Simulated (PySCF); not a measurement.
Partners of hydrogen sulfide

Gas-phase complexes of hydrogen sulfide, each in one structure from a short search with a few starts, optimised by PBE0-D3(BJ)/def2-SVPD or PBE0-D3(BJ)/def2-TZVPD; other ways of binding may lie lower. Energies in kcal/mol, wB97M-D3(BJ)/def2-TZVPD, counterpoise-corrected (PySCF): interaction is complex less parts frozen as they stand in it, binding adds what it costs to deform them. Contacts are written partner···hydrogen sulfide; electrostatic, Pauli and orbital are terms of the uncorrected same energy, whose rest is dispersion or correlation.

Frequency runs check only 5 of the 6 structures; these show no clear imaginary mode. 1 further partner within 0.25 kcal/mol of a listed one is not ranked.

Question: Order these partners of hydrogen sulfide by binding energy, strongest first: fluoroform, beryllium hydride, borane, selenium difluoride, phosphorus trifluoride, gallane.

Answer: borane (-15.1), gallane (-10.2), beryllium hydride (-8.0), selenium difluoride (-4.8), fluoroform (-2.1), phosphorus trifluoride (-1.8).
```csv
partner,contact,distance (Å),binding,interaction,electrostatic,Pauli,orbital
borane,B···S,1.98,-15.1,-24.4,-50.9,97.6,-69.5
gallane,Ga···S,2.60,-10.2,-11.8,-30.0,38.1,-18.7
beryllium hydride,Be···S,2.22,-8.0,-13.7,-29.5,41.7,-24.7
selenium difluoride,Se···S,2.89,-4.8,-5.3,-20.0,28.5,-12.6
fluoroform,H···S,2.89,-2.1,-2.1,-3.3,2.9,-0.9
phosphorus trifluoride,P···S,3.37,-1.8,-2.3,-6.3,7.6,-2.4
```

Timing: 12 timed runs behind this (inputs of 6 to 8 atoms) took 11 s to 10 min of wall time each (median 70 s), on one thread of various AMD EPYC, Arm Neoverse and Intel Xeon processors. The hosts were shared with other jobs, which can slow a run.
